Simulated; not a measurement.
# B2: ladder of basis sets, by script

Wanted for B2: a ladder of basis sets.

All numbers are computed with an electronic-structure code, driven from Python. The levels of theory stand in the script.

### 1 The structure

Bond lengths: B1–B2 1.630 Å.

No structure file is read: the coordinates are typed or built in the script.

### 2 Script

b2_basis.py

```python
# -*- coding: utf-8 -*-
"""How the energy of B2 converges with the basis."""

import dft

geometry_ang = [
    ("B", (0.0, 0.0, 0.0)),
    ("B", (0.0, 0.0, 1.63)),
]
b2 = dft.Crystal.molecule()
for symbol, xyz in geometry_ang:
    b2 = b2.atom(symbol, xyz)

setup = (
    b2.calculation()
    .functional("pbe0")
    .spin("collinear", total=2)
)

energies = {}
for basis in ["cc-pVDZ", "cc-pVTZ"]:
    r = setup.basis(gaussian=basis).run(threads=1, backend="cpu").report
    size = r["n_frozen"] + r["n_occupied"][0] + r["n_virtual"][0]
    energies[basis] = (r["reference_energy_ev"] / 27.211386246, r["free_energy_ev"] / 27.211386246)
    print(f"{basis:14s} {size:4d} orbitals  reference {energies[basis][0]:14.6f} Ha  total {energies[basis][1]:14.6f} Ha")

last = energies["cc-pVTZ"][1]
for basis, (_, total) in energies.items():
    print(f"{basis:14s} lies {27.211386 * (total - last):9.4f} eV above cc-pVTZ")
```

### 3 The calls as engine input

The package turns the script's settings into the engine's input (first run):

```yaml
crystal:
  periodic: [false, false, false]
  atoms:
    - { symbol: B, position_ang: [0.0, 0.0, 0.0] }
    - { symbol: B, position_ang: [0.0, 0.0, 1.63] }
basis:
  gaussian:
    orbitals: cc-pVDZ
hamiltonian:
  xc: pbe0
magnetization:
  spin_polarized: true
  initial_magnetization: 2.0
```

### 4 Launch

Command:

```
$ python b2_basis.py
```

Log:

```text
cc-pVDZ          28 orbitals  reference     -49.346467 Ha  total     -49.346467 Ha
cc-pVTZ          60 orbitals  reference     -49.352653 Ha  total     -49.352653 Ha
cc-pVDZ        lies    0.1683 eV above cc-pVTZ
cc-pVTZ        lies    0.0000 eV above cc-pVTZ
```

Run time: 5.6 s. Hardware: 1 thread of Arm Neoverse V1, shared host; peak memory 0.16 GiB.

### 5 Inputs of later runs

The engine's inputs for the other runs:

Run 2, against run 1:

```diff
@@ -8 +8 @@
-    orbitals: cc-pVDZ
+    orbitals: cc-pVTZ
```

### 6 What each run gave

The 2 runs, in the order started:

```tsv
run	basis	energy (eV)	<S²>	SCF cycles	CPU time (s)
1	cc-pVDZ	-1342.7858	2.64	70	1.4
2	cc-pVTZ	-1342.9541	2.65	78	3.8
```

### 7 Outcome

| quantity | value |
| --- | --- |
| runs compared | 2 |

**Reading.** Against cc-pVDZ: cc-pVTZ -6.2 mHa. The last step alone is -6.19 mHa, and the time grows from 1.4 to 3.8 s. Notes:
- The drop along the ladder measures the basis error, and is no property of the molecule.
- The geometry is a force-field or estimated start, not a minimum of this method, and the last set is no limit.
- The species is open-shell (spin multiplicity 3).
- The expectation value of S² is noticeably off S(S+1) in at least one run, so that state is spin-contaminated.
